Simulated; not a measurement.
# Nudged elastic band run: BFH₄

Input file:

```yaml
crystal:
  periodic: [false, false, false]
  atoms:
    - { symbol: B, position_ang: [-0.009278, 0.4495, 0.025283] }
    - { symbol: F, position_ang: [-0.019343, 0.904121, 1.261896] }
    - { symbol: H, position_ang: [1.063561, 0.296143, -0.510912] }
    - { symbol: H, position_ang: [-1.074023, 0.229753, -0.503896] }
    - { symbol: H, position_ang: [0.079743, -2.371733, 0.65506] }
    - { symbol: H, position_ang: [0.070741, -2.033683, 1.336769] }
basis:
  gaussian: { orbitals: def2-SVP }
hamiltonian:
  xc: pbe0
  dispersion: d4
neb:
  order_check: false
  images: 5
  f_tol: 0.05
  max_iterations: 60
  optimiser: lbfgs
  climbing: true
  final_atoms:
    - { symbol: B, position_ang: [0.01423265, -0.35144362, -0.2159031] }
    - { symbol: F, position_ang: [0.01025253, -0.04661472, 1.65677945] }
    - { symbol: H, position_ang: [1.0396289, 0.2183552, -0.50208387] }
    - { symbol: H, position_ang: [-1.0450843, 0.1555273, -0.49661954] }
    - { symbol: H, position_ang: [0.05106747, -1.56238738, -0.09040812] }
    - { symbol: H, position_ang: [0.04130375, -0.93933578, 1.91243517] }
  initial_path:
    images:
      - { positions_ang: [[-0.009278, 0.4495, 0.025283], [-0.019343, 0.904121, 1.261896], [1.063561, 0.296143, -0.510912], [-1.074023, 0.229753, -0.503896], [0.079743, -2.371733, 0.65506], [0.070741, -2.033683, 1.336769]] }
      - { positions_ang: [[-0.00645398, 0.30224941, 0.01981128], [-0.01323117, 0.59370871, 1.40076529], [1.05229526, 0.20484586, -0.5358862], [-1.05975933, 0.15919804, -0.53132079], [0.07459368, -2.05256302, 0.58640186], [0.06395653, -1.73333801, 1.32442855]] }
      - { positions_ang: [[-0.00362995, 0.15499881, 0.01433956], [-0.00711934, 0.28329642, 1.53963458], [1.04102952, 0.11354873, -0.56086039], [-1.04549566, 0.08864308, -0.55874558], [0.06944436, -1.73339303, 0.51774372], [0.05717207, -1.43299301, 1.31208811]] }
      - { positions_ang: [[-0.00080593, 0.00774822, 0.00886784], [-0.00100751, -0.02711586, 1.67850387], [1.02976378, 0.02225159, -0.58583459], [-1.03123199, 0.01808812, -0.58617037], [0.06429504, -1.41422305, 0.44908558], [0.0503876, -1.13264802, 1.29974766]] }
      - { positions_ang: [[0.00420693, -0.11198239, -0.0660558], [0.00274583, -0.03361548, 1.67126239], [1.03305216, 0.08761946, -0.55791768], [-1.03584942, 0.06390118, -0.55632009], [0.05988585, -1.46361116, 0.26925435], [0.04735965, -1.0682106, 1.50397683]] }
      - { positions_ang: [[0.00921979, -0.231713, -0.14097945], [0.00649918, -0.0401151, 1.66402092], [1.03634053, 0.15298733, -0.53000077], [-1.04046686, 0.10971424, -0.52646982], [0.05547666, -1.51299927, 0.08942312], [0.0443317, -1.00377319, 1.708206]] }
      - { positions_ang: [[0.01423265, -0.35144362, -0.2159031], [0.01025253, -0.04661472, 1.65677945], [1.0396289, 0.2183552, -0.50208387], [-1.0450843, 0.1555273, -0.49661954], [0.05106747, -1.56238738, -0.09040812], [0.04130375, -0.93933578, 1.91243517]] }
```

Launched with:

```bash
$ dft run input.yaml --threads 1 --pin off --max-ram 2048MiB --backend cpu --events-out ev --progress --plain --runs-dir out
```

Output, in part (warnings, iteration lines, the closing report on the highest movable image, with atoms numbered from 0):

```
NEB end point (image 0): max|allowed force component| = 6.011e-3 eV/Å (the criterion of neb.relax_end_points is 1.000e-2)
NEB end point (image 6): max|allowed force component| = 9.429e-3 eV/Å (the criterion of neb.relax_end_points is 1.000e-2)
NEB iter   1: max|band force component| = 4.310e0 eV/Å  barrier→ = 2.5570 eV  barrier← = 1.3779 eV  Δτ_max = 0.0637 Å  (140 SCF iters)
NEB iter   2: max|band force component| = 2.764e0 eV/Å  barrier→ = 2.1277 eV  barrier← = 0.9486 eV  Δτ_max = 0.1142 Å  (119 SCF iters)
NEB iter   3: max|band force component| = 2.881e0 eV/Å  barrier→ = 1.5523 eV  barrier← = 0.3732 eV  Δτ_max = 0.0417 Å  (117 SCF iters)
NEB iter   4: max|band force component| = 9.688e-1 eV/Å  barrier→ = 1.5091 eV  barrier← = 0.3300 eV  Δτ_max = 0.0276 Å  (108 SCF iters)
NEB iter   5: max|band force component| = 1.007e0 eV/Å  barrier→ = 1.4797 eV  barrier← = 0.3006 eV  Δτ_max = 0.0146 Å  (106 SCF iters)
NEB iter   6: max|band force component| = 8.224e-1 eV/Å  barrier→ = 1.4670 eV  barrier← = 0.2880 eV  Δτ_max = 0.0613 Å  (107 SCF iters)
NEB iter   7: max|band force component| = 9.274e-1 eV/Å  barrier→ = 1.4384 eV  barrier← = 0.2593 eV  Δτ_max = 0.0154 Å  (110 SCF iters)
NEB iter   8: max|band force component| = 6.208e-1 eV/Å  barrier→ = 1.4365 eV  barrier← = 0.2574 eV  CI = image 4  Δτ_max = 0.0089 Å  (107 SCF iters)
NEB iter   9: max|band force component| = 6.126e-1 eV/Å  barrier→ = 1.4420 eV  barrier← = 0.2630 eV  CI = image 4  Δτ_max = 0.2000 Å  (99 SCF iters)
NEB iter  10: max|band force component| = 1.373e0 eV/Å  barrier→ = 1.5462 eV  barrier← = 0.3671 eV  CI = image 4  Δτ_max = 0.0216 Å  (118 SCF iters)
NEB iter  11: max|band force component| = 8.633e-1 eV/Å  barrier→ = 1.5036 eV  barrier← = 0.3245 eV  CI = image 4  Δτ_max = 0.0672 Å  (107 SCF iters)
NEB iter  12: max|band force component| = 8.823e-1 eV/Å  barrier→ = 1.4587 eV  barrier← = 0.2796 eV  CI = image 4  Δτ_max = 0.0141 Å  (109 SCF iters)
NEB iter  13: max|band force component| = 6.881e-1 eV/Å  barrier→ = 1.4698 eV  barrier← = 0.2907 eV  CI = image 4  Δτ_max = 0.0611 Å  (101 SCF iters)
NEB iter  14: max|band force component| = 2.976e-1 eV/Å  barrier→ = 1.5008 eV  barrier← = 0.3217 eV  CI = image 4  Δτ_max = 0.0197 Å  (111 SCF iters)
NEB iter  15: max|band force component| = 6.498e-1 eV/Å  barrier→ = 1.4954 eV  barrier← = 0.3163 eV  CI = image 4  Δτ_max = 0.0100 Å  (108 SCF iters)
NEB iter  16: max|band force component| = 1.932e-1 eV/Å  barrier→ = 1.4950 eV  barrier← = 0.3159 eV  CI = image 4  Δτ_max = 0.0031 Å  (107 SCF iters)
NEB iter  17: max|band force component| = 1.650e-1 eV/Å  barrier→ = 1.4947 eV  barrier← = 0.3156 eV  CI = image 4  Δτ_max = 0.0159 Å  (93 SCF iters)
NEB iter  18: max|band force component| = 1.361e-1 eV/Å  barrier→ = 1.4950 eV  barrier← = 0.3159 eV  CI = image 4  Δτ_max = 0.0066 Å  (108 SCF iters)
NEB iter  19: max|band force component| = 2.407e-1 eV/Å  barrier→ = 1.4951 eV  barrier← = 0.3161 eV  CI = image 4  Δτ_max = 0.0035 Å  (103 SCF iters)
NEB iter  20: max|band force component| = 8.665e-2 eV/Å  barrier→ = 1.4951 eV  barrier← = 0.3160 eV  CI = image 4  Δτ_max = 0.0009 Å  (99 SCF iters)
NEB iter  21: max|band force component| = 7.714e-2 eV/Å  barrier→ = 1.4950 eV  barrier← = 0.3159 eV  CI = image 4  Δτ_max = 0.0095 Å  (81 SCF iters)
NEB iter  22: max|band force component| = 7.621e-2 eV/Å  barrier→ = 1.4949 eV  barrier← = 0.3158 eV  CI = image 4  Δτ_max = 0.0080 Å  (104 SCF iters)
NEB iter  23: max|band force component| = 1.090e-1 eV/Å  barrier→ = 1.4950 eV  barrier← = 0.3159 eV  CI = image 4  Δτ_max = 0.0016 Å  (94 SCF iters)
NEB iter  24: max|band force component| = 5.971e-2 eV/Å  barrier→ = 1.4950 eV  barrier← = 0.3159 eV  CI = image 4  Δτ_max = 0.0013 Å  (85 SCF iters)
NEB iter  25: max|band force component| = 5.867e-2 eV/Å  barrier→ = 1.4949 eV  barrier← = 0.3159 eV  CI = image 4  Δτ_max = 0.0101 Å  (81 SCF iters)
NEB iter  26: max|band force component| = 6.127e-2 eV/Å  barrier→ = 1.4949 eV  barrier← = 0.3158 eV  CI = image 4  Δτ_max = 0.0009 Å  (100 SCF iters)
NEB iter  27: max|band force component| = 5.422e-2 eV/Å  barrier→ = 1.4949 eV  barrier← = 0.3158 eV  CI = image 4  Δτ_max = 0.0015 Å  (81 SCF iters)
NEB iter  28: max|band force component| = 5.339e-2 eV/Å  barrier→ = 1.4949 eV  barrier← = 0.3158 eV  CI = image 4  Δτ_max = 0.0071 Å  (81 SCF iters)
NEB iter  29: max|band force component| = 7.298e-2 eV/Å  barrier→ = 1.4949 eV  barrier← = 0.3158 eV  CI = image 4  Δτ_max = 0.0011 Å  (91 SCF iters)
NEB iter  30: max|band force component| = 3.862e-2 eV/Å  barrier→ = 1.4949 eV  barrier← = 0.3158 eV  CI = image 4  Δτ_max = 0.0000 Å  (189 SCF iters)
Total energy: -3450.39129385 eV, -126.7995412897 hartree
Atom 0 at     0.012818    -0.231728     0.023088 Å, force    -0.000064     0.003175     0.007590 eV/Å
Atom 1 at     0.009606     0.061305     1.622528 Å, force     0.000032    -0.001520    -0.001234 eV/Å
Atom 2 at     1.062139     0.111131    -0.453229 Å, force    -0.002284    -0.000283    -0.000358 eV/Å
Atom 3 at    -1.055076     0.057312    -0.447618 Å, force     0.002296    -0.000168    -0.000374 eV/Å
Atom 4 at     0.046222    -1.518754     0.282373 Å, force     0.000060    -0.001415     0.011851 eV/Å
Atom 5 at     0.035691    -1.005165     1.237059 Å, force    -0.000040     0.000210    -0.017475 eV/Å
Dipole moment:     0.007117    -0.272147     0.075250 e Å
```

The forces met the threshold. Another band between the same ends (5 images) ends at a top of the same energy, where a vibrational analysis finds 1 clearly imaginary mode. The orbitals stay closed-shell, which can raise the energy where a bond breaks towards radicals; this wasn't checked here.

Final band (atoms are numbered from 1 in the order of the input):

```tsv
image	path coordinate (Å)	energy (kJ/mol)	B1–F2 (Å)	H5–H6 (Å)	B1–H5 (Å)
0	0.00	0.0	1.32	0.76	2.89
1	0.50	1.8	1.32	0.76	2.44
2	1.00	11.6	1.33	0.76	1.97
3	1.50	59.2	1.40	0.80	1.56
4	1.99	144.2	1.63	1.08	1.31
5	2.42	120.7	1.85	1.56	1.23
6	2.85	113.8	1.90	2.10	1.22
```

Time of the run: 94 s on 1 thread of AMD EPYC 7R43 64-Core Processor (Zen 3) (shared host), peak memory 0.1 GiB.
